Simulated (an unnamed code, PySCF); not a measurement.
Vertical ionisation energy to the doublet: 6 cases among small inorganics of H, N, O, F and Cl, in eV, species as SMILES. Conventions: spin-orbit terms left out; each state is the SCF solution reached for its charge and spin; 6-31G* and kin with 6d, 5d where marked; non-relativistic; UHF or UKS for open shells; no dispersion term unless named. First-principles rows: single points at B3LYP-D3(BJ) geometries (unnamed code). A UHF reference is markedly spin-contaminated in at least one set, which strains HF and MP2. The Hartree-Fock reference of FF is unstable towards a lower, spin-broken solution. For N#N, Hartree-Fock wrongly puts the ²Πu state of the cation below the ²Σg⁺ state to which the measured value belongs, so its error there most likely compares two different states.

Measured values: CCCBDB table in ASE; they hold spin-orbit and core effects. 

```
species                        atoms  measured  error of M06-2X/6-31G* (5d) (PySCF)  error of HF/6-31G* (unnamed code)  error of PBE/6-31G* (unnamed code)  error of M06-2X/def2-TZVPD (PySCF)  error of wB97M-V/def2-TZVPD (unnamed code)
-----------------------------  -----  --------  -----------------------------------  ---------------------------  ----------------------------  ----------------------------------  ------------------------------------
N#N [molecular nitrogen]           2     15.58                                 0.47                        -0.35                         -0.29                                0.50                                  0.39
FCl                                2     12.77                                 0.09                        -0.70                         -0.56                                0.22                                  0.01
F (HF)                             2     16.12                                -0.39                        -2.02                         -0.44                                0.05                                 -0.01
FF                                 2     15.70                                 0.29                        -0.92                         -0.83                                0.52                                  0.14
ClCl [molecular chlorine]          2     11.49                                 0.38                        -0.11                         -0.18                                0.24                                  0.11
OO (H2O2) [hydrogen peroxide]      4     11.70                                -0.13                        -1.13                         -0.86                                0.12                                 -0.10
```

```json
[
 {"level": "M06-2X/6-31G* (5d) (PySCF)", "cases": "6", "mean signed error": "0.118", "mean absolute error": "0.292", "median absolute error": "0.335", "largest absolute error": "0.47"},
 {"level": "HF/6-31G* (unnamed code)", "cases": "6", "mean signed error": "-0.872", "mean absolute error": "0.872", "median absolute error": "0.810", "largest absolute error": "2.02"},
 {"level": "PBE/6-31G* (unnamed code)", "cases": "6", "mean signed error": "-0.527", "mean absolute error": "0.527", "median absolute error": "0.500", "largest absolute error": "0.86"},
 {"level": "M06-2X/def2-TZVPD (PySCF)", "cases": "6", "mean signed error": "0.275", "mean absolute error": "0.275", "median absolute error": "0.230", "largest absolute error": "0.52"},
 {"level": "wB97M-V/def2-TZVPD (unnamed code)", "cases": "6", "mean signed error": "0.090", "mean absolute error": "0.127", "median absolute error": "0.105", "largest absolute error": "0.39"}
]
```

M06-2X/6-31G* (5d) lies above in 4 of 6 cases and within 0.1 eV in 1; mean signed error 0.118 eV, mean absolute 0.292 eV. These figures hold for the species listed.

How the rows were picked: cases drawn at random among the computed members of the class that have a tabulated value. The batch they came from held 14 cases of this property in the class: 7 with a tabulated value, 3 with clean coupled cluster alone, 4 with neither, which enter no statistics. The levels are drawn from those run on every case listed, the commonest habits more often. No case is left out for the size of its miss. Left out are saddle points of the reference geometry, anions that the best level run finds unbound, excited spin states, species near biochemistry, 298 K rows of species without real B3LYP wavenumbers, cases with under five habitual levels, runs that failed or that the program found above a lower state of the same kind, table entries that another table contradicts, and a share of species set aside by lot.
